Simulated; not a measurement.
Two structures of C2H7NO, singlet, reached by relaxing down either side of one saddle point (PBE0-D4/def2-TZVP). Energies are electronic, without zero-point energy. Basis: def2-TZVPP and def2-QZVPP; cores frozen in the correlated methods. Extrapolation: Hartree–Fock as exp(−7.88 √X), correlation as X^−2.97. First:

```xyz
11
angstrom
H 0.5259 -1.3073 -0.5795
C 0.9696 -1.2075 0.4153
C 0.9110 0.2318 0.8024
H 1.4669 0.9185 0.1293
O 0.3229 0.6638 1.7583
H -1.5873 1.0816 -0.0593
N -1.4249 0.8630 -1.0357
H 0.4338 -1.8274 1.1331
H 2.0134 -1.5279 0.3409
H -1.3898 1.7445 -1.5334
H -2.2415 0.3669 -1.3715
```

Second:

H1  (-1.238, 0.088, -1.956)
C2  (1.177, -1.113, 0.644)
C3  (1.288, 0.164, 1.010)
H4  (2.082, 0.480, 1.681)
O5  (0.513, 1.192, 0.651)
H6  (-0.206, 0.893, 0.041)
N7  (-1.574, 0.480, -1.085)
H8  (0.397, -1.460, -0.023)
H9  (1.885, -1.839, 1.019)
H10  (-2.112, 1.308, -1.311)
H11  (-2.210, -0.192, -0.672)
(Å)

(1) Which bonds change from the first to the second?

(2) Give the saddle point's structure and its height above each. (An estimate is asked for; the value comes from the calculation.)

No T1 diagnostic of these runs exceeds 0.016.

Results:

(1) C₂H₄O (CC=O) + NH₃ → C₂H₄O (C=CO) + NH₃; bonds formed: H1–N7, O5–H6; bonds broken: H1–C2, H6–N7.

(2) Computed: 1.502 eV above the first and 1.325 eV above the second (CCSD(T) at an estimated basis limit (MP2 extrapolated from triple and quadruple zeta, plus CCSD(T) − MP2 in triple zeta)).
```xyz
11
angstrom
H -0.2446 -0.2639 -0.7148
C 0.8007 -0.9760 0.2716
C 1.0187 0.2704 0.8702
H 2.0540 0.6618 0.8328
O 0.1286 1.0359 1.3131
H -1.0247 0.8759 0.1322
N -1.1872 0.4452 -0.8249
H -0.0343 -1.5746 0.6343
H 1.6637 -1.5378 -0.0663
H -1.1217 1.1350 -1.5621
H -2.0533 -0.0721 -0.8860
```

For scale, one of the runs: CCSD(T)/def2-TZVPP, 222 basis functions, launched by `dft run in.yaml --threads 4 --pin off --events-out ev --progress --plain --max-ram 9574MiB`. Time: 70 s of wall clock on 4 CPU threads of an Arm Neoverse V2; the host was shared. Peak host memory: 3.7 GiB.
